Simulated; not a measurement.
Someone proposes this structure and relaxes it. [hydrogen isocyanide]+ (intended: bonds C1–N2, N2–H3), positions of C1 and N2 exchanged.

```xyz
3

C     -0.0527    -0.0090     0.0000
N      1.0888     0.1869     0.0000
H     -1.0362    -0.1779     0.0000
```
Charge +1, spin multiplicity 2.

Level of theory: PBE0-D3(BJ)/def2-TZVP, unrestricted.

After 6 energy evaluations the energy has fallen by 7.14 kcal/mol and it keeps the bonding that the shown geometry already has, which is not the intended one. The end point (C∞v): minimum.

Final geometry:
```xyz
3

C     -0.0365    -0.0062     0.0000
N      1.1523     0.1978     0.0000
H     -1.1158    -0.1916     0.0000
```

Another start of this set ends 20.5 kcal/mol lower at this level (the intended structure, bonds C1–N2, N2–H3; C∞v). At the end point <S²> = 0.75. This linear structure has bending modes that are not degenerate, as happens for one component of a Π or Δ state; one real determinant describes such a state only in part. The multiplicity was held at 2; other spin states were not compared, and one may lie lower. Bonds are judged by distance (1.2 times the sum of covalent radii, 1.32 for bridging hydrogen, 1.5 where pieces are held stiffly; atoms across a flat four-ring of two O, N, S or halogen bridges, and doubly bridged s-block atoms, are not joined).
